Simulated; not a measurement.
# C4H10O2: geometry at several levels, part 2 of 2

The task, for C4H10O2: geometry at several levels.

Gaussian bases. The steps go on from the part before.

## (5) Relaxation, LDA/def2-SVP

The input, input.yaml:

```yaml
crystal:
  periodic: [false, false, false]
  atoms:
    - { symbol: C, position_ang: [-2.30007786, 0.97851124, -0.5556825] }
    - { symbol: O, position_ang: [-0.98940251, 0.47483078, -0.63029056] }
    - { symbol: C, position_ang: [-0.80924072, -0.70600407, 0.12700304] }
    - { symbol: C, position_ang: [0.64284619, -1.16178668, 0.06112559] }
    - { symbol: O, position_ang: [1.53795442, -0.41286182, 0.85238022] }
    - { symbol: C, position_ang: [1.91449226, 0.83527913, 0.30570627] }
    - { symbol: H, position_ang: [-2.35171668, 1.88648522, -1.1885109] }
    - { symbol: H, position_ang: [-3.0563005, 0.24266987, -0.92871635] }
    - { symbol: H, position_ang: [-2.58804426, 1.25598555, 0.4891169] }
    - { symbol: H, position_ang: [-1.08887683, -0.54111522, 1.19922412] }
    - { symbol: H, position_ang: [-1.46861295, -1.52709713, -0.26121342] }
    - { symbol: H, position_ang: [0.96370913, -1.17953016, -1.01160851] }
    - { symbol: H, position_ang: [0.68892165, -2.20360563, 0.44422775] }
    - { symbol: H, position_ang: [2.69702686, 1.25815018, 0.96681915] }
    - { symbol: H, position_ang: [1.06497848, 1.55077072, 0.23719768] }
    - { symbol: H, position_ang: [2.34276333, 0.724498, -0.72169847] }
basis:
  gaussian: { orbitals: def2-SVP }
hamiltonian:
  xc: lda
relax:
  f_tol: 0.004
  max_steps: 150
```

Launch:

```bash
dft run input.yaml --threads 4 --pin off --max-ram 10240MiB --backend cpu --events-out ev --progress --plain --runs-dir out
```

Log (excerpt; [...] marks lines left out):

```text
Warning: RAYON_NUM_THREADS=4 ignored (pool sized by the plan → 4); use --threads N
[...]
Functional definition: SPW92
[...]
1498 factors; their error is unknown
[...]
mean field -8327.92847767 eV, -306.0457266816 hartree, gradient 1.3e-5 eV, S^2 0.000000; 0 other end points of the search recorded, 0 dependent functions left out
[...]
reference -8327.92851114 eV, -306.0457279116 hartree; 25, 25 occupied and 109, 109 virtual orbitals, 1498 factors
relax step   1: F+E_penalty+E_count = -8327.92847767 eV  Δ(F+E_penalty+E_count) = +0.000e0 eV  max|allowed force component| = 6.936e-1 eV/Å  Δτ_max = 0.0000 Å  (29 SCF iters, accepted)
[...]
relax step   3: F+E_penalty+E_count = -8327.97737772 eV  Δ(F+E_penalty+E_count) = -8.155e-3 eV  max|allowed force component| = 7.985e-2 eV/Å  Δτ_max = 0.0219 Å  (31 SCF iters, accepted)
[...]
Atom 6 at    -2.316578     1.908707    -1.132386 Å, force    -0.000156    -0.000156     0.000096 eV/Å
Atom 7 at    -2.988447     0.236607    -0.963466 Å, force    -0.000175    -0.000072     0.000218 eV/Å
Atom 8 at    -2.589678     1.198244     0.510383 Å, force    -0.000004     0.000066    -0.000127 eV/Å
Atom 9 at    -1.087771    -0.544690     1.205682 Å, force    -0.000400    -0.000132     0.000068 eV/Å
Atom 10 at    -1.460527    -1.491569    -0.284959 Å, force     0.000221    -0.000231     0.000138 eV/Å
Atom 11 at     0.960427    -1.162824    -1.001010 Å, force     0.000511    -0.000085    -0.000131 eV/Å
Atom 12 at     0.671306    -2.195255     0.452251 Å, force    -0.000081     0.000226    -0.000063 eV/Å
Atom 13 at     2.624602     1.294624     0.956440 Å, force    -0.000453     0.000109    -0.000439 eV/Å
Atom 14 at     1.010607     1.500869     0.143758 Å, force     0.000533    -0.000003     0.000219 eV/Å
Atom 15 at     2.354696     0.674995    -0.721384 Å, force     0.000123     0.000334     0.000009 eV/Å
Dipole moment:    -0.301515     0.014281    -0.108291 e Å
```

It took 18 s on 4 threads of Arm Neoverse N1, shared host; peak memory 0.17 GiB.

The steps of the relaxation:

```
step  E - E(step 1) (eV)  largest force component (eV/Å)
   1              0.0000                          0.6936
   2             -0.0407                          0.3632
   3             -0.0489                          0.0799
   4             -0.0496                          0.0123
   5             -0.0497                          0.0093
   6             -0.0497                          0.0054
   7             -0.0498                          0.0058
   8             -0.0498                          0.0049
   9             -0.0498                          0.0045
  10             -0.0498                          0.0013
```

Step 1 is the start.

Before: Bond lengths (14 of 15 bonds, heavy atoms first): C1–O2 1.406 Å, O2–C3 1.414 Å, C3–C4 1.523 Å, C4–O5 1.410 Å, O5–C6 1.414 Å, C1–H7 1.108 Å, C1–H8 1.119 Å, C1–H9 1.119 Å, C3–H10 1.120 Å, C3–H11 1.122 Å, C4–H12 1.120 Å, C4–H13 1.111 Å, C6–H14 1.108 Å, C6–H15 1.113 Å. Angles (14 of 26 angles, heavy atoms first): C1–O2–C3 112.9°, O2–C3–C4 110.4°, C3–C4–O5 115.0°, C4–O5–C6 114.9°, O2–C1–H7 107.9°, O2–C1–H8 112.1°, O2–C1–H9 112.2°, O2–C3–H10 111.0°, O2–C3–H11 110.5°, C4–C3–H10 108.9°, C4–C3–H11 109.0°, C3–C4–H12 108.6°, C3–C4–H13 107.8°, O5–C4–H12 111.4°.

After: Bond lengths (14 of 15 bonds, heavy atoms first): C1–O2 1.385 Å, O2–C3 1.391 Å, C3–C4 1.505 Å, C4–O5 1.388 Å, O5–C6 1.393 Å, C1–H7 1.110 Å, C1–H8 1.122 Å, C1–H9 1.122 Å, C3–H10 1.124 Å, C3–H11 1.126 Å, C4–H12 1.125 Å, C4–H13 1.114 Å, C6–H14 1.110 Å, C6–H15 1.116 Å. Angles (14 of 26 angles, heavy atoms first): C1–O2–C3 112.6°, O2–C3–C4 110.8°, C3–C4–O5 114.6°, C4–O5–C6 114.2°, O2–C1–H7 108.7°, O2–C1–H8 111.9°, O2–C1–H9 112.2°, O2–C3–H10 110.8°, O2–C3–H11 110.6°, C4–C3–H10 108.7°, C4–C3–H11 109.2°, C3–C4–H12 108.2°, C3–C4–H13 107.9°, O5–C4–H12 111.1°.

## (6) Relaxation, PBE-D4/def2-SVP

input.yaml, as its differences from that of step 5:

```diff
@@ -22,3 +22,4 @@
 hamiltonian:
-  xc: lda
+  xc: pbe
+  dispersion: d4
 relax:
```

Launch:

```bash
dft run input.yaml --threads 4 --pin off --max-ram 10240MiB --backend cpu --events-out ev --progress --plain --runs-dir out
```

Log (excerpt; [...] marks lines left out):

```text
Warning: RAYON_NUM_THREADS=4 ignored (pool sized by the plan → 4); use --threads N
[...]
Functional definition: PBE
[...]
1498 factors; their error is unknown
[...]
mean field -8387.64316864 eV, -308.2402010987 hartree, gradient 3.9e-5 eV, S^2 0.000000; 0 other end points of the search recorded, 0 dependent functions left out
[...]
reference -8387.64320441 eV, -308.2402024131 hartree; 25, 25 occupied and 109, 109 virtual orbitals, 1498 factors
relax step   1: F+E_penalty+E_count = -8387.92111881 eV  Δ(F+E_penalty+E_count) = +0.000e0 eV  max|allowed force component| = 2.366e-2 eV/Å  Δτ_max = 0.0000 Å  (29 SCF iters, accepted)
[...]
relax step   5: F+E_penalty+E_count = -8387.92155560 eV  Δ(F+E_penalty+E_count) = -7.532e-6 eV  max|allowed force component| = 4.062e-3 eV/Å  Δτ_max = 0.0049 Å  (24 SCF iters, accepted)
[...]
Atom 6 at    -2.358381     1.899289    -1.161442 Å, force    -0.000158    -0.000269     0.000195 eV/Å
Atom 7 at    -3.048357     0.241969    -0.958690 Å, force     0.000337     0.000586     0.000389 eV/Å
Atom 8 at    -2.624700     1.224384     0.493584 Å, force     0.000280    -0.000213    -0.000569 eV/Å
Atom 9 at    -1.096680    -0.551114     1.205270 Å, force    -0.000214     0.000042     0.000357 eV/Å
Atom 10 at    -1.467941    -1.518019    -0.268662 Å, force    -0.000190    -0.000350    -0.000003 eV/Å
Atom 11 at     0.961040    -1.169609    -1.006641 Å, force     0.000035    -0.000033    -0.000182 eV/Å
Atom 12 at     0.686980    -2.197632     0.446198 Å, force     0.000142    -0.000316    -0.000157 eV/Å
Atom 13 at     2.692914     1.266937     0.969752 Å, force    -0.000018     0.000138    -0.000102 eV/Å
Atom 14 at     1.082511     1.545399     0.188328 Å, force     0.000283    -0.000313    -0.000035 eV/Å
Atom 15 at     2.386140     0.696332    -0.715461 Å, force    -0.000130    -0.000087     0.000337 eV/Å
Dipole moment:    -0.288327     0.011239    -0.104470 e Å
```

It took 17 s on 4 threads of Arm Neoverse N1, shared host; peak memory 0.17 GiB.

The steps of the relaxation:

| step | energy from step 1 (eV) | largest force component (eV/Å) |
| --- | --- | --- |
| 1 | 0.0000 | 0.0237 |
| 2 | -0.0002 | 0.0104 |
| 3 | -0.0004 | 0.0093 |
| 4 | -0.0004 | 0.0074 |
| 5 | -0.0004 | 0.0041 |
| 6 | -0.0004 | 0.0007 |

Step 1 is the start.

Before: Bond lengths (14 of 15 bonds, heavy atoms first): C1–O2 1.406 Å, O2–C3 1.414 Å, C3–C4 1.523 Å, C4–O5 1.410 Å, O5–C6 1.414 Å, C1–H7 1.108 Å, C1–H8 1.119 Å, C1–H9 1.119 Å, C3–H10 1.120 Å, C3–H11 1.122 Å, C4–H12 1.120 Å, C4–H13 1.111 Å, C6–H14 1.108 Å, C6–H15 1.113 Å. Angles (14 of 26 angles, heavy atoms first): C1–O2–C3 112.9°, O2–C3–C4 110.4°, C3–C4–O5 115.0°, C4–O5–C6 114.9°, O2–C1–H7 107.9°, O2–C1–H8 112.1°, O2–C1–H9 112.2°, O2–C3–H10 111.0°, O2–C3–H11 110.5°, C4–C3–H10 108.9°, C4–C3–H11 109.0°, C3–C4–H12 108.6°, C3–C4–H13 107.8°, O5–C4–H12 111.4°.

After: Bond lengths (14 of 15 bonds, heavy atoms first): C1–O2 1.406 Å, O2–C3 1.413 Å, C3–C4 1.524 Å, C4–O5 1.410 Å, O5–C6 1.414 Å, C1–H7 1.108 Å, C1–H8 1.119 Å, C1–H9 1.118 Å, C3–H10 1.120 Å, C3–H11 1.122 Å, C4–H12 1.119 Å, C4–H13 1.111 Å, C6–H14 1.108 Å, C6–H15 1.112 Å. Angles (14 of 26 angles, heavy atoms first): C1–O2–C3 112.9°, O2–C3–C4 110.4°, C3–C4–O5 114.9°, C4–O5–C6 114.8°, O2–C1–H7 107.9°, O2–C1–H8 112.0°, O2–C1–H9 112.3°, O2–C3–H10 110.9°, O2–C3–H11 110.5°, C4–C3–H10 108.9°, C4–C3–H11 108.9°, C3–C4–H12 108.6°, C3–C4–H13 107.7°, O5–C4–H12 111.3°.

## (7) Geometries side by side

```tsv
level	C1–O2 (Å)	O2–C3 (Å)	C3–C4 (Å)	rotational constants (MHz)	dipole (D)	CPU time
HF/STO-3G	1.4329	1.4361	1.5559	6885.2, 1979.9, 1670.2	1.54	23 s
HF/6-31G*	1.3926	1.3965	1.5163	6968, 2033.5, 1702.9	1.68	76 s
LDA/def2-SVP	1.3847	1.3914	1.5051	6954.2, 2102.9, 1750.4	1.54	64 s
PBE-D4/def2-SVP	1.4062	1.4134	1.5236	6801.9, 2022.2, 1688.2	1.47	64 s
```

Constants are for the commonest isotopes at the equilibrium geometry; times are CPU times of the relaxations.

## (8) Results

The summary covers parts 1 to 2.

| quantity | value |
| --- | --- |
| C1–O2 at PBE-D4/def2-SVP | 1.406 Å |
| O2–C3 at PBE-D4/def2-SVP | 1.413 Å |
| C3–C4 at PBE-D4/def2-SVP | 1.524 Å |

What this shows: The C1–O2 distance spreads over 0.048 Å, from LDA/def2-SVP (shortest) to HF/STO-3G.
